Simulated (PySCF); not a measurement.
# SiNH3 (SMILES [N][SiH3]) at 3 levels

Wanted: a comparison of 3 runs (U-wB97X-V/STO-6G, UMP2/STO-6G, FCI/STO-6G) of SiNH3. 

The results are computed with PySCF 2.14.0.

15 further runs of the same task are left out: 4 that didn't finish, 11 set aside as unsound or not needed.

## 1. The system as given

SiNH3: 5 atoms, total charge 0, spin state triplet. SMILES: `[N][SiH3]`. The Si2–H5 distance was set to 2.657 Å, away from the relaxed value. At this shape a bond of the SMILES string is far longer than usual.

Bond lengths: N1–Si2 1.655 Å, Si2–H3 1.476 Å, Si2–H4 1.476 Å. Angles: N1–Si2–H3 111.3°, N1–Si2–H4 111.1°, H3–Si2–H4 107.7°.

## 2. A single-point energy at U-wB97X-V/STO-6G (run 1)

job.py reads:

```python
from pyscf import gto, dft

mol = gto.M(
    atom='''
N     -4.258555    -1.101557     0.533766
Si    -1.335394    -1.737771    -0.379595
H     -1.232007    -2.325212    -3.103767
H     -0.305758    -3.931063     1.001852
H      1.712734     2.162206     0.458240
''',
    basis='sto-6g',
    unit='bohr',
    verbose=3,
    max_memory=1860,
    spin=2,
)

mf = dft.UKS(mol)
mf.xc = 'wb97x-v'
mf.grids.level = 5
mf.conv_tol = 1e-10
mf.nlcgrids.level = 1
mf.kernel()
if not mf.converged:
    mf = mf.newton().run(mf.mo_coeff, mf.mo_occ)

e_tot = mf.e_tot
print(f'total energy: {e_tot:.8f} hartree')
```

On the command line:

```console
$ OMP_NUM_THREADS=1 python job.py
```

Output:

```text
WARN: HOMO -0.185227439912058 >= LUMO -0.21101682976752

converged SCF energy = -344.472203996908  <S^2> = 2.3724286  2S+1 = 3.2387828
total energy: -344.47220400 hartree
```

Run time: 29 s. Hardware: 1 thread of Intel Xeon Platinum 8559C (Emerald Rapids), shared host; peak memory 0.2 GiB.

## 3. A single-point energy at UMP2/STO-6G (run 2)

calc.py reads:

```python
from pyscf import gto, scf, mp

mol = gto.Mole()
mol.atom = '''
N   -2.253530  -0.582919   0.282457
Si  -0.706660  -0.919589  -0.200873
H   -0.651950  -1.230449  -1.642443
H   -0.161800  -2.080229   0.530157
H    0.906340   1.144190   0.242490
'''
mol.basis = 'sto-6g'
mol.max_memory = 1860
mol.verbose = 3
mol.charge = 0
mol.spin = 2
mol.build()

mf = scf.UHF(mol)
mf.conv_tol = 1e-10
mf.kernel()
if not mf.converged:
    mf = mf.newton().run(mf.mo_coeff, mf.mo_occ)

pt = mp.MP2(mf, frozen=6).run()
etot = pt.e_tot
print('E = %.10f Eh' % etot)
```

On the command line:

```console
$ OMP_NUM_THREADS=1 python calc.py
```

Output:

```text
WARN: HOMO -0.15105706862496 >= LUMO -0.178072570072817

converged SCF energy = -343.719738966196  <S^2> = 2.7363156  2S+1 = 3.4561919
E(UMP2) = -343.764170319068  E_corr = -0.0444313528719183
E(SCS-UMP2) = -343.769133056205  E_corr = -0.0493940900090249
E = -343.7641703191 Eh
```

It took 0.72 s on 1 thread of Intel Xeon Platinum 8559C (Emerald Rapids), shared host; peak memory 0.12 GiB.

## 4. A single-point energy at FCI/STO-6G (run 3)

calc.py reads:

```python
from pyscf import gto, scf, mcscf

molecule = gto.Mole()
molecule.atom = '''
N       -2.253530      -0.582919       0.282457
Si      -0.706660      -0.919589      -0.200873
H       -0.651950      -1.230449      -1.642443
H       -0.161800      -2.080229       0.530157
H        0.906340       1.144190       0.242490
'''
molecule.max_memory = 1860
molecule.basis = 'sto-6g'
molecule.verbose = 4
molecule.spin = 2
molecule.build()

mf = scf.ROHF(molecule)
mf.conv_tol = 1e-10
mf.kernel()
if not mf.converged:
    mf = mf.newton().run(mf.mo_coeff, mf.mo_occ)

cas = mcscf.CASCI(mf, mf.mo_coeff.shape[-1] - 6, (molecule.nelec[0] - 6, molecule.nelec[1] - 6))  # full CI above the frozen core
cas.fix_spin_(ss=2.0)
cas.kernel()
energy = cas.e_tot
print('E(%s) = %.9f' % ('FCI', energy))
```

On the command line:

```console
$ OMP_NUM_THREADS=1 python calc.py
```

Output:

```text
PySCF version 2.14.0

[... 69 lines left out ...]
converged SCF energy = -343.647733063135
[... 1 line left out ...]
******** <class 'pyscf.mcscf.casci.CASCI'> ********
CAS (7e+5e, 11o), ncore = 6, nvir = 0
natorb = False
canonicalization = True
sorting_mo_energy = False
******** <class 'pyscf.fci.addons.SpinPenaltyFCISolver'> ********
max. cycles = 200
conv_tol = 1e-08
davidson only = True
linear dependence = 1e-12
level shift = 0.001
max iter space = 12
nroots = 1
pspace_size = 400
spin = None
Density matrix diagonal elements [1.98757774 1.9767476  1.96197838 1.9628243  1.6943146  1.00517983
 1.00215801 0.31204771 0.03682097 0.02765889 0.03269197]
CASCI converged
CASCI E = -343.804547478895  E(CI) = -28.1947876709697  S^2 = 2.0000000
E(FCI) = -343.804547479
```

Wall time 2.7 s (1 thread of Intel Xeon Platinum 8559C (Emerald Rapids), shared host); peak memory 0.15 GiB.

## 5. The series

| run | level | integration grid | nlc grid | energy (Eh) | dipole moment (D) of the reference | HOMO energy (eV) | LUMO energy (eV) | wall time |
| --- | --- | --- | --- | --- | --- | --- | --- | --- |
| 1 | U-wB97X-V/STO-6G | 5 | 1 | -344.472204 | 1.78 | -6.85 | 3.54 | 29 s |
| 2 | UMP2/STO-6G | – | – | -343.764170 | 1.78 | -7.58 | 6.26 | 0.72 s |
| 3 | FCI/STO-6G | – | – | -343.804547 | 2.19 | – | – | 2.7 s |

## 6. What came out

```
                                          quantity          value
                               run 3: total energy  -343.80455 Eh
       run 3: dipole moment (Hartree–Fock density)         2.19 D
run 3: correlation energy (6 core orbitals frozen)     -156.8 mEh
```

Against full CI in this basis: UMP2 +40.4 mEh. In runs 1, 2, 3 the basis is minimal, so the values are rough. Spin contamination of the reference: run 2 ⟨S²⟩ = 2.74, run 1 ⟨S²⟩ = 2.37. Where it is this large, the reference is a mixture of spin states, and values that rest on it are in doubt. All runs together took 32 s, the longest 29 s.
